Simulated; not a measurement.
Reactions of C₃H₉NO, SMILES `CCNCO`.

Isolated molecules relaxed with PBE0-D4/def2-TZVP; ΔE leaves out vibrations. CCSD(T)/CBS is the MP2 limit (def2-TZVPP, def2-QZVPP) plus CCSD(T) − MP2 in def2-TZVPP, frozen cores. This one scheme is used for every species, atoms too. For atomizations the MP2-based limit and the directly extrapolated one differ by several kJ/mol either way, and by 10 to 25 for some Ge, Se and Sn compounds, so smaller differences from it don't rank the levels. DFT in def2-TZVPP. No spin–orbit coupling; open shells (•) take unrestricted orbitals. Spin–orbit coupling would lower the free atoms: a little for C, O. Each species was taken in one conformer, which may not be the lowest.

```
                           reaction  CCSD(T)/CBS(def2) (kJ/mol)
                  `CCNCO` → `COCCN`                          35
    `CCNCO` → 3 C• + 9 H• + N• + O•                        5312
`CCNCO` + `C#CS` → `C#CSCO` + `CCN`                           ?
                `CCNCO` → `CNC(C)O`                           ?
      `CCNCO` + H₂S → `CCNCS` + H₂O                         -22
                  `CCNCO` → `CNCOC`                          44
                `CCNCO` → `CC(N)CO`                         -28
        `CCNCO` + H₂ → `CNCO` + CH₄                         -63
```

Question: Fill in the missing values. (Estimate.)

Answer: The calculation gave: `CCNCO` + `C#CS` → `C#CSCO` + `CCN`: -10.4 kJ/mol; `CCNCO` → `CNC(C)O`: -12.2 kJ/mol.

Largest T1 diagnostic: 0.013, for `C#CS`.

Wall-clock times of runs on species here (2 to 14 atoms): PBE0-D4/def2-TZVPP single point (14 runs), 0.05 to 5.5 s each; PBE0-D4/def2-TZVP relaxation (14 runs), 0.15 to 41 s each; MP2/def2-QZVPP single point (9 runs), 8.5 to 54 s each; CCSD(T)/def2-TZVPP single point (14 runs), 0.1 s to 7.7 min each. They ran on 2 to 4 threads of various Arm Neoverse processors (where recorded). Some hosts were shared, and the program was a development build.
